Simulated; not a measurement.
Job for the program: R-CCSD(T)/cc-pV(T+d)Z on CH6Si (SMILES C[SiH3]), a point of a torsion scan. Files ending in .json are basis or fitting sets from the Basis Set Exchange.

Input:
```yaml
crystal:
  periodic: [false, false, false]
  atoms:
    - {symbol: C, position_ang: [-0.98106459, -0.07808659, 0.01054931]}
    - {symbol: Si, position_ang: [0.90876256, 0.07499665, -0.01923814]}
    - {symbol: H, position_ang: [-1.41467211, 0.52175871, 0.80612515]}
    - {symbol: H, position_ang: [-1.29497979, -1.10696916, 0.16104333]}
    - {symbol: H, position_ang: [-1.41622729, 0.26382480, -0.92486281]}
    - {symbol: H, position_ang: [1.48272670, -0.69580114, 1.08628633]}
    - {symbol: H, position_ang: [1.29259756, 1.48276436, 0.10511259]}
    - {symbol: H, position_ang: [1.42169723, -0.45730304, -1.28424912]}
basis:
  gaussian:
    orbitals: cc-pV_T+d_Z.json
magnetization: {spin_polarized: false}
correlation: {method: ccsd_t, electrons: outside_noble_gas}
scf: {lower_state_search: off}
```

Program output:

```
WARN dft: RAYON_NUM_THREADS=1 ignored (pool sized by the plan → 1); use --threads N
Functional definition: HF
these checks for a lower state are left out or cut short: stability, starts, cluster_reference, orbital_swaps, neighbouring_geometries, increment
integrals: 0.37 GiB planned
850 factors; integrals over basis functions are off by at most 1.1e-3 eV
mean field: 0.28 GiB planned
mean field evaluation 1: about -8986.8803 eV, gradient 2.4e1 eV
mean field evaluation 2: about -8986.8806 eV, gradient 2.4e1 eV
mean field evaluation 4: about -8988.5767 eV, gradient 2.4e0 eV
mean field evaluation 8: about -8988.6020 eV, gradient 3.5e-4 eV
mean field -8988.60196045 eV, -330.3250293532 hartree, gradient 2.8e-6 eV, S^2 0.000000; 0 other end points of the search recorded, 0 dependent functions left out
6 core orbitals not correlated
reference -8988.60196045 eV, -330.3250293532 hartree; 7, 7 occupied and 140, 140 virtual orbitals, 850 factors
second order -8.65434488 eV of doubles, -0.00000000 eV of singles
coupled cluster: 0.94 GiB planned
cycle   1  -9.40236837 eV  change   -7.5e-1 eV  update   6.4e-2
cycle   2  -9.69482308 eV  change   -2.9e-1 eV  update   2.0e-2
cycle   3  -9.71730491 eV  change   -2.2e-2 eV  update   5.7e-3
cycle   4  -9.71562101 eV  change    1.7e-3 eV  update   1.8e-3
cycle   5  -9.71528733 eV  change    3.3e-4 eV  update   4.8e-4
cycle   6  -9.71522630 eV  change    6.1e-5 eV  update   1.4e-4
cycle   7  -9.71523749 eV  change   -1.1e-5 eV  update   4.0e-5
cycle   8  -9.71524215 eV  change   -4.7e-6 eV  update   1.1e-5
perturbative correction -0.30674226 eV, -0.0112725702 hartree
Total energy: -8998.62394486 eV, -330.6933304872 hartree
Checks for a lower state left out: stability, starts, cluster_reference, orbital_swaps, neighbouring_geometries, increment
```

The calculation finished and met its thresholds.

Cost: about 17 core-seconds (a rough figure).
